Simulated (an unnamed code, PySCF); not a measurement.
System: F₂ (charge 0, singlet). SMILES: FF
Geometry from a B3LYP-D3(BJ)/def2-TZVP (unnamed code) optimisation:
```
F
F 1 1.3965
```
Charge 0, spin multiplicity 1.

B3LYP/6-31G* beside other levels, property by property. Set-up: each state is the SCF solution reached for its charge and spin; no spin-orbit coupling; 6-31G* and kin with 6d, 5d where marked; open shells spin-unrestricted; non-relativistic. First-principles rows: single points at B3LYP-D3(BJ) geometries (unnamed code), with unscaled harmonic terms from B3LYP/6-31G* at its own minima, enthalpies of formation by atomisation with measured atoms.

Measured values: Active Thermochemical Tables 1.112 (ions: stationary electron), as tabulated in the package chemicals; CCCBDB table in ASE; they hold spin-orbit and core effects, anharmonicity. 

| property | B3LYP/6-31G* (unnamed code) | PBE/6-31G* (unnamed code) | M06-2X/6-31G* (5d) (PySCF) | PBE/def2-TZVPD (unnamed code) | to compare with |
|---|---|---|---|---|---|
| F-F bond dissociation enthalpy at 298 K, to F atom + F atom (kcal/mol) | 41.5 | 57.9 | 35.6 | 51.8 | 37.9 measured |
| enthalpy of formation at 298 K (kcal/mol) | -3.7 | -20.1 | 2.2 | -14.0 | 0.0 by definition (element in its reference state) |
| vertical ionisation energy to the doublet (eV) | 15.50 | 14.87 | 15.99 | 15.30 | 15.70 measured (adiabatic) |

As the rows show:
- F-F bond dissociation enthalpy at 298 K, to F atom + F atom: B3LYP/6-31G* lies 3.6 kcal/mol above the measured value.
- enthalpy of formation at 298 K: B3LYP/6-31G* lies 3.7 kcal/mol below the zero that holds by definition for F₂ gas. This is in essence the miss in the bond dissociation enthalpy again, with the opposite sign.
- vertical ionisation energy to the doublet: B3LYP/6-31G* lies 0.20 eV below the measured adiabatic value. The bond shortens on ionisation, so the true vertical energy is higher still and the miss larger.

The properties are those with a value to compare with, at most eight drawn at random. No case is left out for the size of its miss. Left out are saddle points of the reference geometry, anions that the best level run finds unbound, excited spin states, species near biochemistry, cases with under five habitual levels, runs that failed or whose electronic state is in doubt, and table entries that another table contradicts.
